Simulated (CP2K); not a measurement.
# SiNH4O (SMILES [NH][SiH2]O), step by step

Aim: a structure relaxation (MNDOD), then the harmonic vibrations of SiNH4O. 

Program for the calculation: CP2K 2026.2.

2 further runs of the same task are left out: 1 that didn't finish, 1 set aside as unsound or not needed.

**1. The structure to begin with**

SiNH4O: 7 atoms, total charge 0, spin state doublet. As SMILES, `[NH][SiH2]O`. All atoms were displaced at random from a relaxed shape. The run starts from this shape.

Bond lengths: N1–Si2 1.770 Å, Si2–O3 1.631 Å, N1–H4 1.041 Å, Si2–H5 1.505 Å, Si2–H6 1.435 Å, O3–H7 0.956 Å. Angles: N1–Si2–O3 108.0°, N1–Si2–H5 110.8°, N1–Si2–H6 106.7°, O3–Si2–H5 105.1°, O3–Si2–H6 112.9°, Si2–N1–H4 113.1°, Si2–O3–H7 115.9°, H5–Si2–H6 113.4°.

**2. A geometry optimisation at MNDOD (run 1)**

The input, molecule.xyz:

```xyz
7

N     -1.200766    -0.383198     0.685417
Si     0.135361     0.239026    -0.295125
O      1.385567    -0.799194    -0.162021
H     -2.098179     0.116299     0.515703
H     -0.226376     0.231243    -1.755940
H      0.440779     1.547650     0.208611
H      1.621373    -1.056852     0.727542
```

The input, job.inp:

```
&FORCE_EVAL
   METHOD QS
   &DFT
      MULTIPLICITY 2
      UKS T
      # Quickstep
      &QS
         METHOD MNDOD
         EPS_DEFAULT 1.0E-10
         &SE
            &COULOMB
               CUTOFF [angstrom] 50
               RC_RANGE [angstrom] 0
            &END COULOMB
            &EXCHANGE
               CUTOFF [angstrom] 50
               RC_RANGE [angstrom] 0
            &END EXCHANGE
         &END SE
      &END QS
      &POISSON
         PERIODIC NONE
         POISSON_SOLVER ANALYTIC
      &END POISSON
      # self-consistent field
      &SCF
         SCF_GUESS ATOMIC
         EPS_SCF 1.0E-07
         MAX_SCF 100
         ADDED_MOS 2
         &DIAGONALIZATION
            ALGORITHM STANDARD
         &END DIAGONALIZATION
         &MIXING
            METHOD DIRECT_P_MIXING
            ALPHA 0.4
         &END MIXING
      &END SCF
      # extra output
      &PRINT
         &MOMENTS
            PERIODIC F
            REFERENCE COM
            MAX_MOMENT 1
         &END MOMENTS
         &MULLIKEN OFF
         &END MULLIKEN
         &HIRSHFELD OFF
         &END HIRSHFELD
      &END PRINT
   &END DFT
   &SUBSYS
      &CELL
         ABC 11.7 10.6 10.5
         PERIODIC NONE
      &END CELL
      &TOPOLOGY
         COORD_FILE_NAME molecule.xyz
         COORD_FILE_FORMAT XYZ
         &CENTER_COORDINATES
         &END CENTER_COORDINATES
      &END TOPOLOGY
   &END SUBSYS
&END FORCE_EVAL

&MOTION
   &GEO_OPT
      OPTIMIZER BFGS
      MAX_ITER 100
      MAX_FORCE 1.0E-04
      RMS_FORCE 6.7E-05
   &END GEO_OPT
   &PRINT
      &TRAJECTORY
         &EACH
            GEO_OPT 1
         &END EACH
      &END TRAJECTORY
      &FORCES ON
         &EACH
            GEO_OPT 1
         &END EACH
      &END FORCES
      &RESTART OFF
      &END RESTART
      &RESTART_HISTORY OFF
      &END RESTART_HISTORY
   &END PRINT
&END MOTION

&GLOBAL
   PROJECT job
   RUN_TYPE GEO_OPT
   PRINT_LEVEL LOW
&END GLOBAL
```

On the command line:

```bash
$ OMP_NUM_THREADS=1 cp2k.psmp job.inp > job.out
```

Output:

```text
CP2K| version string:                                       CP2K version 2026.2
 CP2K| Input file name                                                   job.inp

 GLOBAL| Basis set file name                                           BASIS_SET
 GLOBAL| Potential file name                                           POTENTIAL
 GLOBAL| Coordinate file name                                       molecule.xyz
 GLOBAL| Method name                                                        CP2K
 GLOBAL| Project name                                                        job
 GLOBAL| Run type                                                        GEO_OPT
 GLOBAL| FFT library                                                       FFTW3
 GLOBAL| Diagonalization library                                       ScaLAPACK
 GLOBAL| Global print level                                                  LOW
 GLOBAL| Total number of message passing processes                             1
 GLOBAL| Number of threads for this process                                    1
 GLOBAL| CPU model name                                                  UNKNOWN

 GENERATE|  Preliminary Number of Bonds generated:                             0
 GENERATE|  Achieved consistency in connectivity generation.

                                   2008 - 2015

 SEMIEMPIRICAL|                             Coulomb Integral cutoff/taper values
 SEMIEMPIRICAL| Cutoff [a.u.]                                             94.486
 SEMIEMPIRICAL| Taper  [a.u.]                                             94.486
 SEMIEMPIRICAL| Range  [a.u.]                                              0.000

 SEMIEMPIRICAL|                            Exchange Integral cutoff/taper values
 SEMIEMPIRICAL| Cutoff [a.u.]                                             94.486
 SEMIEMPIRICAL| Taper  [a.u.]                                             94.486
 SEMIEMPIRICAL| Range  [a.u.]                                              0.000

 TOTAL NUMBERS AND MAXIMUM NUMBERS

  Total number of            - Atomic kinds:                                   4
                             - Atoms:                                          7
                             - Shell sets:                                    11
                             - Shells:                                        11
                             - Primitive Cartesian functions:                 66
                             - Cartesian basis functions:                     22
                             - Spherical basis functions:                     21

  Maximum angular momentum of the orbital basis functions:                     2

 SCF PARAMETERS         Density guess:                                    ATOMIC
                        --------------------------------------------------------
                        max_scf:                                             100
                        max_scf_history:                                       0
                        max_diis:                                              4
                        --------------------------------------------------------
                        eps_scf:                                        1.00E-07
                        eps_scf_history:                                0.00E+00
                        eps_diis:                                       1.00E-01
                        eps_eigval:                                     1.00E-05
                        --------------------------------------------------------
                        level_shift [a.u.]:                             0.000000
                        added MOs                                         2    2
                        --------------------------------------------------------
                        Mixing method:                           DIRECT_P_MIXING
                        --------------------------------------------------------
                        No outer SCF

 BFGS| Use rational function optimization for step estimation:                NO
 BFGS| Use model Hessian for initial guess:                                  YES
 BFGS| Restart Hessian:                                                       NO
 BFGS| Trust radius:                                                       0.472

 *******************************************************************************
 ***                     STARTING GEOMETRY OPTIMIZATION                      ***
 ***                                   BFGS                                  ***
 *******************************************************************************

 Extrapolation method: initial_guess

 Spin 1

 Number of electrons:                                                         10
 Number of occupied orbitals:                                                 10
 Number of molecular orbitals:                                                12

 Spin 2

 Number of electrons:                                                          9
 Number of occupied orbitals:                                                  9
 Number of molecular orbitals:                                                11

 Number of orbital functions:                                                 21
 Number of independent orbital functions:                                     21

 SCF WAVEFUNCTION OPTIMIZATION

[... 57 lines left out ...]
 SE_DIPOLE| Dipole type                                             non-periodic
[... 126 lines left out ...]
 SE_DIPOLE| Moment [a.u.]           0.07223983      -0.13819738      -0.22652506
[... 30 lines left out ...]
 OPT| Convergence limit for RMS gradient                            0.0000670000
[... 92 lines left out ...]
 OPT| Total energy [hartree]                                      -24.7089238271
[... 73 lines left out ...]
  *** SCF run converged in    21 steps ***
[... 35 lines left out ...]
 OPT| Convergence limit for RMS step size                           0.0015000000
[... 71 lines left out ...]
 SE_DIPOLE| Dipole type                                             non-periodic
[... 28 lines left out ...]
 OPT| Maximum gradient is converged                                           NO
[... 86 lines left out ...]
 SE_DIPOLE| Derivative [a.u.]       0.00000000       0.00000000       0.00000000
[... 56 lines left out ...]
  Step     Update method      Time    Convergence         Total energy    Change
[... 54 lines left out ...]
 OPT| Maximum step size is converged                                          NO
[... 67 lines left out ...]
  Heat of formation [kcal/mol]:                               -29.71433562328536
[... 29 lines left out ...]
 OPT| Convergence limit for maximum gradient                        0.0001000000
[... 67 lines left out ...]
 SE_DIPOLE| Moment [Debye]          0.13709947      -0.03562075      -0.54881168
[... 30 lines left out ...]
 OPT| RMS gradient is converged                                               NO
[... 79 lines left out ...]
 OPT| Convergence limit for maximum step size                       0.0030000000
[... 121 lines left out ...]
  Total energy [eV]:                                         -672.38762125889218
[... 29 lines left out ...]
 OPT| RMS step size is converged                                              NO
[... 68 lines left out ...]
 SE_DIPOLE| Moment [a.u.]           0.03853053       0.03442958      -0.16199273
[... 30 lines left out ...]
 OPT| Convergence limit for RMS gradient                            0.0000670000
[... 86 lines left out ...]
 OPT| Total energy [hartree]                                      -24.7101536080
[... 72 lines left out ...]
  *** SCF run converged in    20 steps ***
[... 35 lines left out ...]
 OPT| Convergence limit for RMS step size                           0.0015000000
[... 105 lines left out ...]
 SE_DIPOLE| Dipole type                                             non-periodic
[... 28 lines left out ...]
 OPT| Maximum gradient is converged                                           NO
[... 66 lines left out ...]
 SE_DIPOLE| Derivative [a.u.]       0.00000000       0.00000000       0.00000000
[... 56 lines left out ...]
  Step     Update method      Time    Convergence         Total energy    Change
[... 52 lines left out ...]
 OPT| Maximum step size is converged                                          NO
[... 72 lines left out ...]
  Heat of formation [kcal/mol]:                               -30.13666951776271
[... 29 lines left out ...]
 OPT| Convergence limit for maximum gradient                        0.0001000000
[... 64 lines left out ...]
 SE_DIPOLE| Moment [Debye]          0.06632364       0.44067666      -0.31293471
[... 30 lines left out ...]
 OPT| RMS gradient is converged                                               NO
[... 73 lines left out ...]
 OPT| Convergence limit for maximum step size                       0.0030000000
[... 67 lines left out ...]
  Total energy [eV]:                                         -672.39919130001567
[... 29 lines left out ...]
 OPT| RMS step size is converged                                              NO
[... 71 lines left out ...]
 SE_DIPOLE| Moment [a.u.]           0.03266275       0.18401368      -0.12573265
[... 30 lines left out ...]
 OPT| Convergence limit for RMS gradient                            0.0000670000
[... 65 lines left out ...]
 OPT| Total energy [hartree]                                      -24.7102197970
[... 68 lines left out ...]
  *** SCF run converged in    16 steps ***
[... 35 lines left out ...]
 OPT| Convergence limit for RMS step size                           0.0015000000
[... 68 lines left out ...]
 SE_DIPOLE| Dipole type                                             non-periodic
[... 28 lines left out ...]
 OPT| Maximum gradient is converged                                          YES
[... 70 lines left out ...]
 SE_DIPOLE| Derivative [a.u.]       0.00000000       0.00000000       0.00000000
[... 1 line left out ...]
 ENERGY| Total FORCE_EVAL ( QS ) energy [hartree]            -24.710221128194910

 OPT| **************************************************************************
 OPT| Step number                                                             31
 OPT| Optimization method                                                   BFGS
 OPT| Total energy [hartree]                                      -24.7102211282
 OPT| Effective energy change [hartree]                            -0.0000000644
 OPT| Predicted energy change [hartree]                            -0.0000000530
 OPT| Scaling factor                                                0.0000000000
 OPT| Step size                                                     0.0007901528
 OPT| Trust radius                                                  0.4724315332
 OPT| Decrease in energy                                                     YES
 OPT| Used time [s]                                                        0.078
 OPT|
 OPT| Maximum step size                                             0.0007901528
 OPT| Convergence limit for maximum step size                       0.0030000000
 OPT| Maximum step size is converged                                         YES
 OPT|
 OPT| RMS step size                                                 0.0004053965
 OPT| Convergence limit for RMS step size                           0.0015000000
 OPT| RMS step size is converged                                             YES
 OPT|
 OPT| Maximum gradient                                              0.0000271402
 OPT| Convergence limit for maximum gradient                        0.0001000000
 OPT| Maximum gradient is converged                                          YES
 OPT|
 OPT| RMS gradient                                                  0.0000114712
 OPT| Convergence limit for RMS gradient                            0.0000670000
 OPT| RMS gradient is converged                                              YES
 OPT| **************************************************************************
 OPT| Estimated peak process memory after this step [MiB]                    139

 *******************************************************************************
 ***                    GEOMETRY OPTIMIZATION COMPLETED                      ***
 *******************************************************************************

 write_final_structure: Optimization converged, writing XYZ file gladly:
  job-FINAL-1_31.xyz

 write_final_structure: Optimization converged, writing CIF file gladly:
  job-FINAL-1_31.cif

 write_final_structure: Done!

                    Reevaluating energy at the minimum

 Extrapolation method: ASPC

 Spin 1

 Number of electrons:                                                         10
 Number of occupied orbitals:                                                 10
 Number of molecular orbitals:                                                12

 Spin 2

 Number of electrons:                                                          9
 Number of occupied orbitals:                                                  9
 Number of molecular orbitals:                                                11

 Number of orbital functions:                                                 21
 Number of independent orbital functions:                                     21

 SCF WAVEFUNCTION OPTIMIZATION

  Step     Update method      Time    Convergence         Total energy    Change
  ------------------------------------------------------------------------------
     1 P_Mix/Diag. 0.40E+00    0.0     0.00019501       -24.7102206005 -2.47E+01
     2 P_Mix/Diag. 0.40E+00    0.0     0.00016003       -24.7102207507 -1.50E-07
     3 DIIS/Diag.  0.23E-04    0.0     0.00024065       -24.7102208651 -1.14E-07
     4 DIIS/Diag.  0.16E-04    0.0     0.00003073       -24.7102211256 -2.61E-07
     5 DIIS/Diag.  0.25E-04    0.0     0.00002047       -24.7102211217  3.90E-09
     6 DIIS/Diag.  0.19E-04    0.0     0.00006575       -24.7102211244 -2.75E-09
     7 DIIS/Diag.  0.36E-06    0.0     0.00000073       -24.7102211282 -3.75E-09
     8 DIIS/Diag.  0.18E-06    0.0     0.00000014       -24.7102211282 -1.74E-12
     9 DIIS/Diag.  0.17E-06    0.0     0.00000013       -24.7102211282 -1.17E-13
    10 DIIS/Diag.  0.14E-06    0.0     0.00000008       -24.7102211282 -1.71E-13

  *** SCF run converged in    10 steps ***

  Core-core repulsion energy [eV]:                            885.60153604353729
  Core Hamiltonian energy [eV]:                             -1094.61512266931163
  Two-electron integral energy [eV]:                         -926.77145134779755
  Electronic energy [eV]:                                   -1558.00084834321024

  Total energy [eV]:                                         -672.39931229967306

  Atomic reference energy [eV]:                               671.09216547697872
  Heat of formation [kcal/mol]:                               -30.14352421632285

 SE_DIPOLE| Dipole type                                             non-periodic
 SE_DIPOLE| Moment [a.u.]           0.04499614       0.18487068      -0.12929870
 SE_DIPOLE| Moment [Debye]          0.11436878       0.46989436      -0.32864449
 SE_DIPOLE| Derivative [a.u.]       0.00000000       0.00000000       0.00000000

 ENERGY| Total FORCE_EVAL ( QS ) energy [hartree]            -24.710221128193947

 MEMORY| Estimated peak process memory [MiB]                                 139

 -------------------------------------------------------------------------------
 -                                                                             -
 -                                T I M I N G                                  -
 -                                                                             -
 -------------------------------------------------------------------------------
 SUBROUTINE                       CALLS  ASD         SELF TIME        TOTAL TIME
                                MAXIMUM       AVERAGE  MAXIMUM  AVERAGE  MAXIMUM
 CP2K                                 1  1.0    0.003    0.003    3.523    3.523
 cp_geo_opt                           1  2.0    0.000    0.000    3.512    3.512
 geoopt_bfgs                          1  3.0    0.007    0.007    3.512    3.512
 cp_eval_at                          33  4.0    0.005    0.005    3.487    3.487
 qs_forces                           32  5.0    0.003    0.003    3.445    3.445
 qs_energies                         33  6.0    0.002    0.002    3.384    3.384
 scf_env_do_scf                      33  7.0    0.002    0.002    3.256    3.256
 scf_env_do_scf_inner_loop         1027  8.0    0.070    0.070    3.254    3.254
 qs_scf_new_mos                    1027  9.0    0.013    0.013    2.325    2.325
 calculate_dm_sparse               2118 10.0    0.010    0.010    1.546    1.546
 cp_dbcsr_plus_fm_fm_t             2118 11.0    0.024    0.024    1.528    1.528
 dbcsr_multiply_generic            2118 12.0    0.069    0.069    1.142    1.142
 rebuild_ks_matrix                 1059  9.9    0.002    0.002    0.752    0.752
 build_se_fock_matrix              1059 10.9    0.014    0.014    0.750    0.750
 qs_ks_update_qs_env               1027  9.0    0.006    0.006    0.733    0.733
 -------------------------------------------------------------------------------

 -------------------------------------------------------------------------------
```

It took 3.9 s on 1 thread of Arm Neoverse N1, shared host; peak memory 0.14 GiB.

The path in brief:

```
step  energy from the first frame kept (eV)  largest force (eV/Å)
   1                                 0.0000                1.4332
   3                                -0.0689                0.1863
   5                                -0.0733                0.1100
   7                                -0.0772                0.1833
   9                                -0.0812                0.1458
  11                                -0.0855                0.2776
  13                                -0.0882                0.0924
  15                                -0.0912                0.3345
  17                                -0.0927                0.0609
  19                                -0.0945                0.0427
  21                                -0.0953                0.0960
  23                                -0.0955                0.0227
  25                                -0.0956                0.0154
  27                                -0.0957                0.0319
  29                                -0.0958                0.0110
  31                                -0.0958                0.0015
  32                                -0.0958                0.0015
```

After the run. Bond lengths: N1–Si2 1.809 Å, Si2–O3 1.703 Å, N1–H4 0.999 Å, Si2–H5 1.417 Å, Si2–H6 1.418 Å, O3–H7 0.944 Å. Angles: N1–Si2–O3 107.3°, N1–Si2–H5 114.3°, N1–Si2–H6 106.4°, O3–Si2–H5 106.7°, O3–Si2–H6 113.3°, Si2–N1–H4 120.5°, Si2–O3–H7 127.5°, H5–Si2–H6 109.1°.

(Part 1 of 2 ends here.)
